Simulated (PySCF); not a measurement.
# H3NO (hydroxylamine) at r2SCAN/STO-6G

What is the energy change on altering one bond length of H3NO (hydroxylamine) at r2SCAN/STO-6G? 

The calculation is run with PySCF 2.14.0.

10 further runs of the same task are left out: 2 that didn't finish, 8 set aside as unsound or not needed.

## Step 1: Starting point

H3NO has 5 atoms, charge 0, and is taken as a singlet. As SMILES, `NO`. The shape is that of a GFN2-xTB optimisation. This is one conformer, not always the lowest.

Bond lengths: N1–O2 1.432 Å, N1–H3 1.020 Å, N1–H4 1.020 Å, O2–H5 0.966 Å. Angles: N1–O2–H5 105.0°, O2–N1–H3 105.6°, O2–N1–H4 105.6°, H3–N1–H4 107.4°.

## Step 2: A single-point energy at r2SCAN/STO-6G

The input, job.py:

```python
# hydroxylamine
from pyscf import gto, dft

mol = gto.M(
    atom=[
    ('N', (-0.178910, -0.366440, -0.312920)),
    ('O', (0.371730, 0.674250, 0.501760)),
    ('H', (-0.161770, -1.206140, 0.265260)),
    ('H', (-1.156690, -0.114310, -0.454620)),
    ('H', (1.125640, 1.012630, 0.000530)),
],
    max_memory=1860,
    verbose=3,
    basis='sto-6g',
)

myscf = dft.RKS(mol, xc='r2scan')
myscf.conv_tol = 1e-10
myscf.grids.level = 5
myscf.kernel()
if not myscf.converged:
    myscf = myscf.newton().run(myscf.mo_coeff, myscf.mo_occ)

e_final = myscf.e_tot
print(f'total energy: {e_final:.8f} hartree')
```

On the command line:

```sh
$ OMP_NUM_THREADS=1 python job.py
```

Log:

```text
converged SCF energy = -131.119373608179
total energy: -131.11937361 hartree
```

Wall time 3.3 s (1 thread of Arm Neoverse V1, shared host); peak memory 0.18 GiB.

## Step 3: The distorted shape

The input, job.py:

```python
from pyscf import gto, dft

system = gto.Mole()
system.atom = [
    ('N', (-1.535959, -0.975529, 0.589301)),
    ('O', (-0.985319, 0.065161, 1.403981)),
    ('H', (-1.518819, -1.815229, 1.167481)),
    ('H', (-2.513739, -0.723399, 0.447601)),
    ('H', (1.125640, 1.012630, 0.000530)),
]
system.basis = 'sto-6g'
system.charge = 0
system.verbose = 3
system.max_memory = 1860
system.spin = 0
system.build()

myscf = dft.RKS(system, xc='r2scan')
myscf.conv_tol = 1e-10
myscf.grids.level = 5
myscf.kernel()
if not myscf.converged:
    myscf = myscf.newton().run(myscf.mo_coeff, myscf.mo_occ)

etot = myscf.e_tot
print('E(%s) = %.9f' % ('R2SCAN', etot))
```

On the command line:

```sh
$ OMP_NUM_THREADS=1 python job.py
```

Log:

```text
SCF not converged.
SCF energy = -130.456644836719
converged SCF energy = -130.906105766312
E(R2SCAN) = -130.906105766
```

It took 24 s on 1 thread of Arm Neoverse V1, shared host; peak memory 0.24 GiB.

## Step 4: Outcome

At r2SCAN/STO-6G:

| quantity | value |
| --- | --- |
| first shape: total energy | -131.11937 Eh |
| first shape: dipole moment | 0.38 D |
| first shape: HOMO energy | -2.62 eV |
| first shape: LUMO energy | 6.27 eV |
| first shape: HOMO–LUMO gap | 8.89 eV |
| distorted shape: total energy | -130.90611 Eh |
| distorted shape: dipole moment | 2.89 D |
| distorted shape: HOMO energy | -2.55 eV |
| distorted shape: LUMO energy | -1.98 eV |
| distorted shape: HOMO–LUMO gap | 0.57 eV |
| energy change with the O2–H5 bond stretched from 0.966 to 2.706 Å | 5.803 eV |

One bond (distorted shape) is far stretched, which a spin-restricted single reference describes badly; a broken-symmetry solution may lie lower. With the O2–H5 bond stretched from 0.966 to 2.706 Å the energy rises by 5.80 eV (560 kJ/mol). The first shape isn't relaxed at this level, so the change isn't measured from a minimum. A restricted reference can't describe the breaking bond well at this length. The minimal basis adds a large error of its own. Mulliken charges (distorted shape) run from -0.28 on N1 to +0.22 on H4.
